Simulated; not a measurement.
## 1,2-elimination

Start structure (AlNH3Cl, singlet), relaxed at PBE0-D4/def2-TZVP:

```json
{"atom": "Al1", "x (Å)": "0.6989", "y (Å)": "0.2142", "z (Å)": "0.2546"}
{"atom": "H2", "x (Å)": "2.1075", "y (Å)": "-0.2581", "z (Å)": "-0.2533"}
{"atom": "N3", "x (Å)": "-0.7918", "y (Å)": "-0.3875", "z (Å)": "-0.4520"}
{"atom": "H4", "x (Å)": "-0.8345", "y (Å)": "-1.0541", "z (Å)": "-1.2056"}
{"atom": "Cl5", "x (Å)": "0.5378", "y (Å)": "1.6028", "z (Å)": "1.8197"}
{"atom": "H6", "x (Å)": "-1.7179", "y (Å)": "-0.1172", "z (Å)": "-0.1634"}
```

The step: AlNH₃Cl ([NH2][AlH][Cl]) → AlNHCl ([NH][Al][Cl]) + H₂; bonds formed: H2–H4; bonds broken: Al1–H2, N3–H4. Program: an electronic-structure code. Basis: def2-TZVPP and def2-QZVPP. Cores are frozen in the correlated methods. Extrapolation: Hartree–Fock as exp(−7.88 √X), correlation as X^−2.97. Energies below are by CCSD(T) at an estimated basis limit (MP2 extrapolated from triple and quadruple zeta, plus CCSD(T) − MP2 in triple zeta).

Problem. What are the electronic barrier and the energy of the step, from the start structure to the end structure? (An estimate is asked for; the value comes from the calculation.)

Solution. The calculation gives: Barrier 74.81 kcal/mol; step energy 71.87 kcal/mol (uphill); reverse barrier, their difference, 2.94 kcal/mol. Barrier and step energy count from the start structure, the reverse barrier from the end structure.

The saddle point: One imaginary mode of 474i cm⁻¹.
```csv
pair,start (Å),saddle (Å),end (Å)
H2–H4,3.19,0.84,0.77
Al1–H2,1.57,1.88,2.10
N3–H4,1.01,1.72,2.18
```

Zero-point energy (harmonic, PBE0-D4): ZPE is 21.43 kcal/mol at the start and 18.51 kcal/mol at the saddle, so the barrier goes from 74.81 to 71.89 kcal/mol.

First-order rate constant out of the start structure at 898 K by transition-state theory, with harmonic vibrational free energies alone and no tunnelling: ΔA‡ = 72.18 kcal/mol, so k = (kB T/h) exp(−ΔA‡/kB T) ≈ 10^-4 s⁻¹ (an order of magnitude at best: rotation, the number of equivalent paths and anharmonicity are left out).

The T1 diagnostic stays at or below 0.019.

Labels in which every atom is bracketed show which atoms are joined, not bond orders.

For scale, one of the runs: CCSD(T)/def2-TZVPP, 157 basis functions, launched by `dft run in.yaml --threads 2 --pin off --events-out ev --progress --plain --max-ram 4352MiB`. Hardware: 2 CPU threads, shared host. Wall time 15 s; peak host memory 1 GiB.
